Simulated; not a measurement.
A set of related cells and their volume per atom.

Cell A: BN (P6₃/mmc), 4 atoms in the cell; this is a cell from a database of computed structures that this text hasn't matched to a measured one, k-point mesh 18×18×6 on the run's own vectors.
```
BN
1.0
    2.50580     0.00000     0.00000
   -1.25290     2.17009     0.00000
    0.00000     0.00000     7.10263
B N
2 2
Cartesian
  1.25290   0.72336   5.32697
  0.00000   1.44672   1.77566
  0.00000   0.00000   5.32697
  0.00000   0.00000   1.77566
```

Cell B: BN (zinc blende, F-43m), 2 atoms in the cell, k-point mesh 16×16×16 on the run's own vectors.
```
CELL_PARAMETERS angstrom
      0.00000     1.80326     1.80326
      1.80326     0.00000     1.80326
      1.80326     1.80326     0.00000
ATOMIC_POSITIONS crystal
  B  0.00000 0.00000 0.00000
  N  0.25000 0.25000 0.25000
```

Computed with an electronic-structure code (plane waves, PAW), the program's default PAW set. Each column's cells are at rest at that level. Cells are local rest points, mostly with their start's symmetry. The meshes named are those of the closing points.

Values (Å³):

```json
[
 {"system": "A", "PBE+D3(BJ)": "9.66", "r2SCAN+D4 (own geometry)": "9.56"},
 {"system": "B", "PBE+D3(BJ)": "5.86", "r2SCAN+D4 (own geometry)": "5.85"}
]
```

With PBE+D3(BJ) the value of A exceeds that of B by 3.8 Å³. With r2SCAN+D4 (own geometry) the value of A exceeds that of B by 3.71 Å³.

The program is a code for electronic structure.
